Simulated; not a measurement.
System: CH₂Cl₂, charge 0, singlet. CH2Cl2 (dichloromethane, SMILES ClCCl).
B3LYP-D3(BJ)/def2-TZVP minimum from the program:
```xyz
5

C      0.0039     0.0052     0.7673
Cl    -0.0175     1.4825    -0.2263
Cl     0.0153    -1.4855    -0.2061
H     -0.8904    -0.0005     1.3784
H      0.9045     0.0193     1.3690
```

Total energies in hartree. Radicals and triplets start from unrestricted determinants; spin-orbit coupling is neglected. Correlated methods leave the cores frozen. No relativity. For partners of very few electrons the exact lower level stands in for a higher one.

```tsv
species	HF/cc-pV(T+d)Z	CCSD(T)/cc-pV(T+d)Z	HF/cc-pV(Q+d)Z	CCSD(T)/cc-pV(Q+d)Z	CCSD(T)/cc-pV(D+d)Z	CCSDT(Q)/cc-pV(D+d)Z
1: CH2Cl2 (SMILES ClCCl)	-958.07944	-958.69896	-958.08943	-958.75841	-958.50586	-958.50755
2: C (triplet)	-37.69157	-37.78076	-37.69331	-37.78654	-37.76038	-37.76071
3: Cl (doublet)	-459.48556	-459.67356	-459.48916	-459.69449	-459.60403	-459.60445
4: H (doublet)	-0.49981	-0.49981	-0.49995	-0.49995	-0.49928	-0.49928
```

Question: Work out the enthalpy of formation at 298 K (by atomisation, with harmonic B3LYP-D3(BJ) thermal terms and the atoms' measured values of the G2/97 table; no spin-orbit terms) in kcal/mol: take Hartree-Fock from cc-pV(Q+d)Z, extrapolate the CCSD(T) correlation energy as X^-3 (X = 3, 4), and add CCSDT(Q) - CCSD(T) in cc-pV(D+d)Z. The further terms named in the bracket sum to +0.55322 hartree. 1 hartree = 627.51 kcal/mol.

Answer: 
Species 1: correlation (64·(-0.66898) - 27·(-0.61952))/37 = -0.70507; step -0.00169; E1 = -958.08943 + (-0.70507) + (-0.00169) = -958.79619
Species 2: correlation (64·(-0.09323) - 27·(-0.08919))/37 = -0.09618; step -0.00033; E2 = -37.69331 + (-0.09618) + (-0.00033) = -37.78982
Species 3: correlation (64·(-0.20533) - 27·(-0.18800))/37 = -0.21798; step -0.00042; E3 = -459.48916 + (-0.21798) + (-0.00042) = -459.70756
Species 4: correlation (64·(0.00000) - 27·(0.00000))/37 = 0.00000; step +0.00000; E4 = -0.49995 + (0.00000) + (+0.00000) = -0.49995
+1·E1 -1·E2 -2·E3 -2·E4 +0.55322 = -0.03813 hartree = -23.9 kcal/mol. Measured: -22.6 kcal/mol, -94.7 kJ/mol (Active Thermochemical Tables 1.112 (ions: stationary electron), as tabulated in the package chemicals); atomic spin-orbit terms, which the calculations lack, would raise the computed values. The composite differs from it by -1.3 kcal/mol; core, relativistic and spin-orbit terms are not in it.
